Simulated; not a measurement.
## CH2O ··· SO2

The pair of CH2O (SMILES C=O, atoms 1–4) and SO2 (SMILES O=S=O, atoms 5–7), both closed shells, in one local arrangement (a lower one may exist), relaxed at PBE0-D4/def2-TZVP:

C1  (0.024, -0.043, -1.358)
O2  (0.456, 0.891, -0.740)
H3  (0.213, -0.145, -2.441)
H4  (-0.576, -0.831, -0.866)
O5  (-1.118, -0.459, 1.406)
S6  (-0.143, 0.527, 1.789)
O7  (1.144, 0.060, 2.210)
(Å)

Program: an electronic-structure code. Basis: def2-TZVPPD, with def2-QZVPPD for the basis limit. Cores are frozen in the correlated methods. B3LYP uses VWN-RPA correlation. Extrapolation: Hartree–Fock as exp(−7.88 √X), correlation as X^−2.97. Interaction energies count from these two fragments, frozen as in the pair, with the counterpoise correction; negative means bound.

**Question.** What is the interaction energy by CCSD(T) at an estimated basis limit (MP2 extrapolated from triple and quadruple zeta, plus CCSD(T) − MP2 in triple zeta)? (An estimate is asked for; the value comes from the calculation.)

**Answer.** Computed: -21.3 kJ/mol. Hartree–Fock alone gives -12.3 kJ/mol at the basis limit. It counts from the two fragments frozen as in the pair.

The same quantity by other methods in triple zeta, and each one's difference from that estimate:
```tsv
method	E_int (kJ/mol)	difference
PBE-D4	-27.5	-6.2
revPBE-D4	-25.2	-3.9
BLYP-D4	-25.7	-4.4
r2SCAN-D4	-28.7	-7.4
B97M-V	-26.0	-4.7
PBE0-D4	-26.6	-5.2
B3LYP-D4	-26.1	-4.8
HSE06-D4	-26.3	-5.0
wB97X-V	-23.9	-2.6
wB97M-V	-24.6	-3.3
B2PLYP	-16.6	4.7
HF	-12.0	9.3
MP2	-16.8	4.5
CCSD	-15.5	5.8
CCSD(T)	-16.7	4.6
```
Differences are method less estimate.

**Question.** Which atoms make the shortest contact between the fragments?

**Answer.** H4 and O5, 2.36 Å apart.

Basis-set superposition shift (counterpoise-corrected less uncorrected): CCSD(T) 3.4; MP2 3.4; HF 0.3; PBE0-D4 0.4; wB97M-V 0.3 kJ/mol.

The T1 diagnostic stays at or below 0.022. The restricted Hartree–Fock reference is unstable towards an unrestricted one at one or more of these structures.

For scale, one of the runs: CCSD(T)/def2-TZVPPD, 242 basis functions, launched by `dft run in.yaml --threads 4 --pin off --events-out ev --progress --plain --max-ram 9574MiB`. Hardware: 4 CPU threads of an Arm Neoverse V1, shared host. Wall time 2.8 min; peak host memory 4.9 GiB.
